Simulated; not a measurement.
**AlH₅NSi radical: an energy map over bond length Al2–Si3 and dihedral N1–Al2–Si3–H6**

How does the energy of AlH5NSi, SMILES [NH][AlH][SiH3], spin multiplicity 2 change over two coordinates at once? A grid of runs gives the map.

Computed with an electronic-structure code. Level: UKS PBE-D4/def2-TZVP.

## Step 1: Where the work starts

SMILES `[NH][AlH][SiH3]`, 8 atoms, charge 0, spin multiplicity 2.

Atoms are counted from 1 here; the program's logs count them from 0.

Bond lengths: N1–Al2 1.743 Å, N1–H4 1.020 Å, Al2–Si3 2.464 Å, Al2–H5 1.597 Å, Si3–H6 1.509 Å, Si3–H7 1.510 Å, Si3–H8 1.506 Å. Angles: Al2–N1–H4 174.2°, N1–Al2–Si3 114.8°, N1–Al2–H5 119.2°, Si3–Al2–H5 126.0°, Al2–Si3–H6 110.1°, Al2–Si3–H7 110.3°, Al2–Si3–H8 112.3°, H6–Si3–H7 107.4°, H6–Si3–H8 108.3°, H7–Si3–H8 108.2°.

As a file:

```xyz
8
AlH5NSi
N    -1.78324    0.65156   -1.11450
Al   -0.13098    0.94091   -0.64137
Si    0.83969   -0.78303    0.82714
H    -2.74281    0.39215   -1.34165
H     0.61080    2.25440   -1.16680
H     1.53191   -0.13488    2.00143
H     1.87522   -1.58691    0.07858
H    -0.20059   -1.73420    1.35715
```

This geometry comes from a loose relaxation at PBE in a small basis, which is not shown.

## Step 2: Relaxing the molecule

input.yaml

```yaml
crystal:
  periodic: [false, false, false]
  atoms:
    - { symbol: "N", position_ang: [-1.783245, 0.651556, -1.114496] }
    - { symbol: Al, position_ang: [-0.130982, 0.940908, -0.641368] }
    - { symbol: Si, position_ang: [0.839688, -0.783029, 0.82714] }
    - { symbol: H, position_ang: [-2.742814, 0.392146, -1.341647] }
    - { symbol: H, position_ang: [0.610801, 2.254395, -1.1668] }
    - { symbol: H, position_ang: [1.531912, -0.134877, 2.001429] }
    - { symbol: H, position_ang: [1.875218, -1.586912, 0.078582] }
    - { symbol: H, position_ang: [-0.200588, -1.734197, 1.357148] }
magnetization:
  spin_polarized: true
  initial_magnetization: 1
basis:
  gaussian: { orbitals: def2-TZVP }
hamiltonian:
  xc: pbe
  dispersion: d4
output:
  forces: true
relax:
  f_tol: 0.003
  max_steps: 120
```

Run with:

```sh
$ dft run input.yaml --threads 1 --pin off --max-ram 2560MiB --backend cpu --events-out ev --progress --plain --runs-dir out
```

Output:

```text
Warning: RAYON_NUM_THREADS=1 ignored (pool sized by the plan → 1); use --threads N
The last accepted step is kept in <dir> (removed where the run ends without a failure and the disk answers)
Engine: dft, aarch64-unknown-linux-gnu
Functional definition: PBE
  parameter kappa = 0.804
  parameter beta = 0.06672455060314922
  exchange = pbe_x(kappa = kappa, mu = beta*pi^2/3)
  correlation = pbe_c(beta = beta)
886 factors; their error is unknown
mean field evaluation 1: about -16015.3549 eV, gradient 6.4e1 eV
mean field evaluation 2: about -15828.2144 eV, gradient 1.2e2 eV
mean field evaluation 4: about -16029.0200 eV, gradient 3.0e1 eV
mean field evaluation 8: about -16035.4871 eV, gradient 5.0e-1 eV
mean field evaluation 16: about -16035.4769 eV, gradient 2.7e-3 eV
mean field evaluation 32: about -16034.7799 eV, gradient 2.9e-1 eV
mean field -16035.47694462 eV, -589.2929084782 hartree, gradient 4.3e-5 eV, S^2 0.756009; 3 other end points of the search recorded, 0 dependent functions left out
the calculation of the forces begins
reference -16035.47699192 eV, -589.2929102163 hartree; 20, 19 occupied and 115, 116 virtual orbitals, 886 factors
relax step   1: F+E_penalty+E_count = -16035.60868104 eV  Δ(F+E_penalty+E_count) = +0.000e0 eV  max|allowed force component| = 2.449e-1 eV/Å  Δτ_max = 0.0000 Å  (73 SCF iters, accepted)
these checks for a lower state are left out or cut short: starts, cluster_reference, orbital_swaps, neighbouring_geometries, increment
886 factors; their error is unknown
mean field -16035.48029341 eV, -589.2930315439 hartree, gradient 2.6e-5 eV, S^2 0.755995; 0 other end points of the search recorded, 0 dependent functions left out
the calculation of the forces begins
reference -16035.48034070 eV, -589.2930332819 hartree; 20, 19 occupied and 115, 116 virtual orbitals, 886 factors
relax step   2: F+E_penalty+E_count = -16035.61254727 eV  Δ(F+E_penalty+E_count) = -3.866e-3 eV  max|allowed force component| = 1.017e-1 eV/Å  Δτ_max = 0.0423 Å  (36 SCF iters, accepted)
these checks for a lower state are left out or cut short: starts, cluster_reference, orbital_swaps, neighbouring_geometries, increment
886 factors; their error is unknown
mean field -16035.48121250 eV, -589.2930653199 hartree, gradient 1.2e-5 eV, S^2 0.755981; 0 other end points of the search recorded, 0 dependent functions left out
the calculation of the forces begins
reference -16035.48125979 eV, -589.2930670579 hartree; 20, 19 occupied and 115, 116 virtual orbitals, 886 factors
relax step   3: F+E_penalty+E_count = -16035.61358032 eV  Δ(F+E_penalty+E_count) = -1.033e-3 eV  max|allowed force component| = 5.241e-2 eV/Å  Δτ_max = 0.0165 Å  (38 SCF iters, accepted)
these checks for a lower state are left out or cut short: starts, cluster_reference, orbital_swaps, neighbouring_geometries, increment
886 factors; their error is unknown
mean field -16035.48217230 eV, -589.2931005920 hartree, gradient 2.4e-5 eV, S^2 0.756008; 0 other end points of the search recorded, 0 dependent functions left out
the calculation of the forces begins
reference -16035.48221959 eV, -589.2931023297 hartree; 20, 19 occupied and 115, 116 virtual orbitals, 886 factors
relax step   4: F+E_penalty+E_count = -16035.61474865 eV  Δ(F+E_penalty+E_count) = -1.168e-3 eV  max|allowed force component| = 6.502e-2 eV/Å  Δτ_max = 0.0371 Å  (35 SCF iters, accepted)
these checks for a lower state are left out or cut short: starts, cluster_reference, orbital_swaps, neighbouring_geometries, increment
886 factors; their error is unknown
mean field -16035.48221716 eV, -589.2931022405 hartree, gradient 1.1e-5 eV, S^2 0.756084; 0 other end points of the search recorded, 0 dependent functions left out
the calculation of the forces begins
reference -16035.48226443 eV, -589.2931039775 hartree; 20, 19 occupied and 115, 116 virtual orbitals, 886 factors
relax step   5: F+E_penalty+E_count = -16035.61524184 eV  Δ(F+E_penalty+E_count) = -4.932e-4 eV  max|allowed force component| = 1.436e-1 eV/Å  Δτ_max = 0.0829 Å  (36 SCF iters, accepted)
these checks for a lower state are left out or cut short: starts, cluster_reference, orbital_swaps, neighbouring_geometries, increment
886 factors; their error is unknown
mean field evaluation 64: about -16035.4953 eV, gradient 5.9e-4 eV
mean field -16035.48262671 eV, -589.2931172910 hartree, gradient 8.3e-6 eV, S^2 0.756069; 0 other end points of the search recorded, 0 dependent functions left out
the calculation of the forces begins
reference -16035.48267399 eV, -589.2931190285 hartree; 20, 19 occupied and 115, 116 virtual orbitals, 886 factors
relax step   6: F+E_penalty+E_count = -16035.61567487 eV  Δ(F+E_penalty+E_count) = -4.330e-4 eV  max|allowed force component| = 4.178e-3 eV/Å  Δτ_max = 0.0087 Å  (36 SCF iters, accepted)
these checks for a lower state are left out or cut short: starts, cluster_reference, orbital_swaps, neighbouring_geometries, increment
886 factors; their error is unknown
mean field -16035.48279122 eV, -589.2931233368 hartree, gradient 1.0e-5 eV, S^2 0.756061; 0 other end points of the search recorded, 0 dependent functions left out
the calculation of the forces begins
reference -16035.48283853 eV, -589.2931250755 hartree; 20, 19 occupied and 115, 116 virtual orbitals, 886 factors
relax step   7: F+E_penalty+E_count = -16035.61578925 eV  Δ(F+E_penalty+E_count) = -1.144e-4 eV  max|allowed force component| = 1.673e-3 eV/Å  Δτ_max = 0.0160 Å  (36 SCF iters, accepted)
these checks for a lower state are left out or cut short: starts, cluster_reference, orbital_swaps, neighbouring_geometries, increment
886 factors; their error is unknown
mean field -16035.48300796 eV, -589.2931313018 hartree, gradient 3.1e-5 eV, S^2 0.756048; 0 other end points of the search recorded, 0 dependent functions left out
the calculation of the forces begins
reference -16035.48305546 eV, -589.2931330474 hartree; 20, 19 occupied and 115, 116 virtual orbitals, 886 factors
relax step   8: F+E_penalty+E_count = -16035.61590705 eV  Δ(F+E_penalty+E_count) = -1.178e-4 eV  max|allowed force component| = 4.945e-2 eV/Å  Δτ_max = 0.0795 Å  (36 SCF iters, accepted)
these checks for a lower state are left out or cut short: starts, cluster_reference, orbital_swaps, neighbouring_geometries, increment
886 factors; their error is unknown
mean field -16035.48280356 eV, -589.2931237901 hartree, gradient 8.3e-6 eV, S^2 0.756048; 0 other end points of the search recorded, 0 dependent functions left out
the calculation of the forces begins
reference -16035.48285103 eV, -589.2931255347 hartree; 20, 19 occupied and 115, 116 virtual orbitals, 886 factors
relax step   9: F+E_penalty+E_count = -16035.61564405 eV  Δ(F+E_penalty+E_count) = +2.630e-4 eV  max|allowed force component| = 6.611e-2 eV/Å  Δτ_max = 0.0185 Å  (36 SCF iters, rejected (line search))
these checks for a lower state are left out or cut short: starts, cluster_reference, orbital_swaps, neighbouring_geometries, increment
886 factors; their error is unknown
mean field evaluation 96: about -16035.4832 eV, gradient 3.6e-5 eV
mean field -16035.48322125 eV, -589.2931391398 hartree, gradient 1.1e-5 eV, S^2 0.756052; 0 other end points of the search recorded, 0 dependent functions left out
the calculation of the forces begins
reference -16035.48326874 eV, -589.2931408853 hartree; 20, 19 occupied and 115, 116 virtual orbitals, 886 factors
relax step  10: F+E_penalty+E_count = -16035.61614944 eV  Δ(F+E_penalty+E_count) = -2.424e-4 eV  max|allowed force component| = 4.133e-3 eV/Å  Δτ_max = 0.0093 Å  (36 SCF iters, accepted)
these checks for a lower state are left out or cut short: starts, cluster_reference, orbital_swaps, neighbouring_geometries, increment
886 factors; their error is unknown
mean field -16035.48320081 eV, -589.2931383887 hartree, gradient 2.1e-5 eV, S^2 0.756055; 0 other end points of the search recorded, 0 dependent functions left out
the calculation of the forces begins
reference -16035.48324831 eV, -589.2931401344 hartree; 20, 19 occupied and 115, 116 virtual orbitals, 886 factors
relax step  11: F+E_penalty+E_count = -16035.61616736 eV  Δ(F+E_penalty+E_count) = -1.792e-5 eV  max|allowed force component| = 3.478e-3 eV/Å  Δτ_max = 0.0063 Å  (30 SCF iters, accepted)
these checks for a lower state are left out or cut short: starts, cluster_reference, orbital_swaps, neighbouring_geometries, increment
886 factors; their error is unknown
mean field -16035.48320342 eV, -589.2931384847 hartree, gradient 1.3e-5 eV, S^2 0.756057; 0 other end points of the search recorded, 0 dependent functions left out
the calculation of the forces begins
reference -16035.48325095 eV, -589.2931402316 hartree; 20, 19 occupied and 115, 116 virtual orbitals, 886 factors
relax step  12: F+E_penalty+E_count = -16035.61618991 eV  Δ(F+E_penalty+E_count) = -2.255e-5 eV  max|allowed force component| = 4.049e-3 eV/Å  Δτ_max = 0.0184 Å  (36 SCF iters, accepted)
these checks for a lower state are left out or cut short: starts, cluster_reference, orbital_swaps, neighbouring_geometries, increment
886 factors; their error is unknown
mean field -16035.48320471 eV, -589.2931385324 hartree, gradient 1.1e-5 eV, S^2 0.756058; 0 other end points of the search recorded, 0 dependent functions left out
the calculation of the forces begins
reference -16035.48325228 eV, -589.2931402803 hartree; 20, 19 occupied and 115, 116 virtual orbitals, 886 factors
relax step  13: F+E_penalty+E_count = -16035.61620236 eV  Δ(F+E_penalty+E_count) = -1.245e-5 eV  max|allowed force component| = 6.484e-3 eV/Å  Δτ_max = 0.0144 Å  (37 SCF iters, accepted)
these checks for a lower state are left out or cut short: starts, cluster_reference, orbital_swaps, neighbouring_geometries, increment
886 factors; their error is unknown
mean field -16035.48320914 eV, -589.2931386950 hartree, gradient 2.5e-5 eV, S^2 0.756058; 0 other end points of the search recorded, 0 dependent functions left out
the calculation of the forces begins
reference -16035.48325671 eV, -589.2931404433 hartree; 20, 19 occupied and 115, 116 virtual orbitals, 886 factors
relax step  14: F+E_penalty+E_count = -16035.61620957 eV  Δ(F+E_penalty+E_count) = -7.213e-6 eV  max|allowed force component| = 2.858e-3 eV/Å  Δτ_max = 0.0043 Å  (28 SCF iters, accepted)
886 factors; their error is unknown
mean field evaluation 128: about -16015.5443 eV, gradient 6.4e1 eV
mean field -16035.48320914 eV, -589.2931386950 hartree, gradient 2.7e-5 eV, S^2 0.756058; 4 other end points of the search recorded, 0 dependent functions left out
the calculation of the forces begins
reference -16035.48325671 eV, -589.2931404433 hartree; 20, 19 occupied and 115, 116 virtual orbitals, 886 factors
Total energy: -16035.61625714 eV, -589.2980281190 hartree
Atom 0 at    -1.766439     0.679279    -1.049377 Å, force     0.000173     0.000634     0.000168 eV/Å
Atom 1 at    -0.090835     0.963397    -0.694174 Å, force    -0.001591    -0.001255     0.000148 eV/Å
Atom 2 at     0.816800    -0.776959     0.802436 Å, force     0.002185    -0.000794     0.002858 eV/Å
Atom 3 at    -2.725756     0.360628    -1.128091 Å, force     0.001657     0.000313     0.000042 eV/Å
Atom 4 at     0.679618     2.213492    -1.310433 Å, force    -0.000172    -0.000389     0.000150 eV/Å
Atom 5 at     1.349729    -0.156760     2.060615 Å, force    -0.001056     0.000030    -0.002362 eV/Å
Atom 6 at     1.954876    -1.494342     0.137925 Å, force    -0.001555     0.000922     0.000011 eV/Å
Atom 7 at    -0.218004    -1.788744     1.181087 Å, force     0.000359     0.000539    -0.001014 eV/Å
Dipole moment:    -0.078108    -0.043366     0.010905 e Å
```

It took 87 s on 1 thread of Arm Neoverse V1, shared host; peak memory 0.24 GiB.

Relaxation path:

| step | energy from step 1 (eV) | largest force component (eV/Å) |
| --- | --- | --- |
| 1 | 0.0000 | 0.2449 |
| 2 | -0.0039 | 0.1017 |
| 3 | -0.0049 | 0.0524 |
| 4 | -0.0061 | 0.0650 |
| 5 | -0.0066 | 0.1436 |
| 6 | -0.0070 | 0.0042 |
| 7 | -0.0071 | 0.0017 |
| 8 | -0.0072 | 0.0495 |
| 9 | -0.0070 | 0.0661 |
| 10 | -0.0075 | 0.0041 |
| 11 | -0.0075 | 0.0035 |
| 12 | -0.0075 | 0.0040 |
| 13 | -0.0075 | 0.0065 |
| 14 | -0.0075 | 0.0029 |

Close pairs (by a distance rule), those that changed most:

```csv
bond,before (Å),after (Å),change (Å)
Si3–H8,1.506,1.496,-0.010
Si3–H7,1.510,1.500,-0.009
Si3–H6,1.509,1.501,-0.009
N1–Al2,1.743,1.736,-0.007
N1–H4,1.020,1.014,-0.006
Al2–H5,1.597,1.593,-0.005
Al2–Si3,2.464,2.468,+0.004
```

## Step 3: The grid

The axes are (1) bond length Al2–Si3: 11 values from 2.123 to 3.456 Å; (2) dihedral N1–Al2–Si3–H6: 11 values from −211 to −31 °.

Nothing else is relaxed (all other coordinates rigid). Energies count from the relaxed molecule at the same level. Points are written as (first, second).

Below, 3 of the grid's runs; all are launched alike.

(Continued in part 2 of 2.)
